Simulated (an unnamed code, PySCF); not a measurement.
Wanted: the gas-phase enthalpy of formation of C=C1CCCCC1 at 298 K. Reaction (SMILES): C=C1CCCCC1 + 7 C (CH4) -> C=C (C2H4) [ethene] + 6 CC (C2H6); bond separation energy.

Geometries: B3LYP-D3(BJ)/def2-TZVP minima from the unnamed code, one conformer each, not searched for the lowest. Correlated levels leave the core frozen unless marked. Open shells are spin-unrestricted. No spin-orbit coupling. No relativistic terms. Basis-set limits of correlation are two-point, X^-3; Hartree-Fock from the larger set. The bracket is a focal-point correction in the basis named. Thermal terms are rigid-rotor harmonic-oscillator values from B3LYP-D3(BJ) frequencies (PySCF) at 298.15 K and 1 atm. 1 Eh = 627.5095 kcal/mol. PBE is always shown; the other two functionals were drawn at random. The atomisation route leaves out scalar relativity and anharmonic zero-point terms, the atoms' spin-orbit terms, and in the frozen-core level the core correlation. Atomic data: G2/97 table in ASE.

Tabulated enthalpies of formation of the partners: C (CH4) -17.8 kcal/mol, ATcT 1.112; C=C (C2H4) 12.6 kcal/mol, ATcT 1.112; CC (C2H6) -20.0 kcal/mol, ATcT 1.112. G2/97 and CRC values are older and not checked against later work.

```
level                                                       computed ΔH of the reaction (kcal/mol)  ΔHf by atomisation and measured atoms (kcal/mol)
----------------------------------------------------------  --------------------------------------  ------------------------------------------------
PBE/def2-TZVPD (unnamed code)                                                                       19.9                                             -36.7
B3LYP-D3(BJ)/def2-TZVPD (unnamed code + dftd3)                                                      21.8                                              -6.4
wB97X-V/def2-TZVPD (unnamed code)                                                                   22.0                                              -6.5
RI-MP2/CBS(cc-pVTZ,cc-pVQZ)+[CCSD(T)-MP2]/cc-pVTZ (unnamed code)                                    23.6                                              -4.6
```

Q: Derive ΔHf from the reaction at each level, and compare how far the levels part by the two routes.

A: 
The partners sum to 17.2 kcal/mol (products minus other reactants), so ΔHf = (17.2 - ΔH):
- PBE/def2-TZVPD: -2.7; errors +3.3 by the reaction, -30.7 by atomisation
- B3LYP-D3(BJ)/def2-TZVPD: -4.6; errors +1.4 by the reaction, -0.4 by atomisation
- wB97X-V/def2-TZVPD: -4.8; errors +1.2 by the reaction, -0.5 by atomisation
- RI-MP2/CBS(cc-pVTZ,cc-pVQZ)+[CCSD(T)-MP2]/cc-pVTZ: -6.4; errors -0.4 by the reaction, +1.4 by atomisation
All levels span 3.7 kcal/mol by the reaction and 32.1 by atomisation; without PBE they span 1.8 and 1.9. The errors are against the measured -6.0 kcal/mol (CRC Handbook).
